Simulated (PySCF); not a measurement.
# C2H6Si (Si(vinyl)H3): PBE/aug-cc-pVDZ

What is the vertical ionisation energy of C2H6Si (Si(vinyl)H3) at PBE/aug-cc-pVDZ? The job is set up through a Python script.

The calculation is run with PySCF 2.14.0.

### Step 1. Starting point

The species is C2H6Si (9 atoms), meant as a singlet with charge 0. As SMILES, `[H][Si]([H])([H])C=C`. Geometry: relaxed at GFN2-xTB.

Bond lengths: Si1–C2 1.884 Å, C2–C3 1.324 Å, C2–H4 1.084 Å, C3–H5 1.079 Å, C3–H6 1.081 Å, Si1–H7 1.465 Å, Si1–H8 1.464 Å, Si1–H9 1.465 Å. Some angles: Si1–C2–C3 124.3°, Si1–C2–H4 117.8°, C3–C2–H4 117.9°, C2–Si1–H7 109.8°, C2–Si1–H8 108.5°, C2–Si1–H9 109.8°, C2–C3–H5 121.6°, C2–C3–H6 122.8°, H7–Si1–H8 109.8°, H7–Si1–H9 109.2°.

### Step 2. A single-point energy at PBE/aug-cc-pVDZ

job.py

```python
from pyscf import gto, dft

mol = gto.M(
    atom='''
Si    -0.176760     0.316070    -1.261420
C     -0.191950     0.308490     0.622900
C      0.365850    -0.631300     1.369960
H     -0.690650     1.127900     1.127610
H      0.875990    -1.474390     0.930930
H      0.342230    -0.611560     2.450050
H      1.205630     0.321280    -1.746530
H     -0.869240     1.519950    -1.725950
H     -0.861100    -0.876430    -1.767560
''',
    charge=0,
    basis='aug-cc-pvdz',
    verbose=3,
    max_memory=1860,
)

mf = dft.RKS(mol)
mf.xc = 'pbe'
mf.grids.level = 4
mf.conv_tol = 1e-10
mf.kernel()
if not mf.converged:
    mf = mf.newton().run(mf.mo_coeff, mf.mo_occ)

energy = mf.e_tot
print('Final energy', energy)
```

On the command line:

```console
$ OMP_NUM_THREADS=1 python job.py
```

The log of the run:

```text
converged SCF energy = -369.00602532938
Final energy -369.0060253293798
```

Run time: 20 s. Hardware: 1 thread of Arm Neoverse V1, shared host; peak memory 0.71 GiB.

### Step 3. The doublet cation at the same level

input.py

```python
from pyscf import gto, dft

mol = gto.M(
    atom=[
    ('Si', (-0.176760, 0.316070, -1.261420)),
    ('C', (-0.191950, 0.308490, 0.622900)),
    ('C', (0.365850, -0.631300, 1.369960)),
    ('H', (-0.690650, 1.127900, 1.127610)),
    ('H', (0.875990, -1.474390, 0.930930)),
    ('H', (0.342230, -0.611560, 2.450050)),
    ('H', (1.205630, 0.321280, -1.746530)),
    ('H', (-0.869240, 1.519950, -1.725950)),
    ('H', (-0.861100, -0.876430, -1.767560)),
],
    basis='aug-cc-pvdz',
    verbose=3,
    charge=1,
    max_memory=1860,
    spin=1,
)

calc0 = dft.UKS(mol)
calc0.xc = 'pbe'
calc0.grids.level = 4
calc0.conv_tol = 1e-10
calc0.kernel()
if not calc0.converged:
    calc0 = calc0.newton().run(calc0.mo_coeff, calc0.mo_occ)

e_final = calc0.e_tot
print('E = %.10f Eh' % e_final)
```

On the command line:

```console
$ OMP_NUM_THREADS=1 python input.py
```

The log of the run:

```text
WARN: HOMO -0.322332051157689 >= LUMO -0.32233205115769

converged SCF energy = -368.638212555784  <S^2> = 0.75281187  2S+1 = 2.0028099
E = -368.6382125558 Eh
```

Run time: 41 s. Hardware: 1 thread of Arm Neoverse V1, shared host; peak memory 0.73 GiB.

### Step 4. What came out

At PBE/aug-cc-pVDZ:

| quantity | value |
| --- | --- |
| singlet C2H6Si: total energy | -369.00603 Eh |
| singlet C2H6Si: dipole moment | 0.55 D |
| singlet C2H6Si: HOMO energy | -6.81 eV |
| singlet C2H6Si: LUMO energy | -1.59 eV |
| singlet C2H6Si: HOMO–LUMO gap | 5.22 eV |
| doublet cation: total energy | -368.63821 Eh |
| doublet cation: HOMO energy (highest over α and β) | -13.79 eV |
| doublet cation: LUMO energy (lowest over α and β) | -13.15 eV |
| doublet cation: ⟨S²⟩ | 0.753 |
| vertical ionisation energy (to the doublet cation) | 10.009 eV |

In words: Removing an electron at fixed nuclei costs 10.01 eV (966 kJ/mol). The negative HOMO energy of the first species, 6.81 eV, lies 3.20 eV below that difference. Mulliken charges (singlet C2H6Si) run from -1.00 on Si1 to +0.80 on C3; in a basis this large or diffuse they mean little. Mulliken charges (doublet cation) run from -0.66 on Si1 to +0.91 on C3; in a basis this large or diffuse they mean little.
